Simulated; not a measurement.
Zinc-blende CdTe: smallest direct gap on the k points sampled by level of theory

No measured gap is used here.

Put these levels in order of the smallest direct gap on the k points sampled that they give for zinc-blende CdTe, smallest first: HSE06+SOC, PBEsol+SOC, r²SCAN0.

PBEsol+SOC (0.39 eV), HSE06+SOC (1.33 eV), r²SCAN0 (2.52 eV)

Computed values are for a static lattice. Spin–orbit coupling is included only where a level's name says +SOC; with heavier elements it mostly lowers gaps and can invert bands.  Values are at the measured cell. Cutoffs and k meshes differ between the levels. The program's density-functional and Hartree–Fock values are scalar-relativistic unless marked +SOC, with PAW data made under PBE.
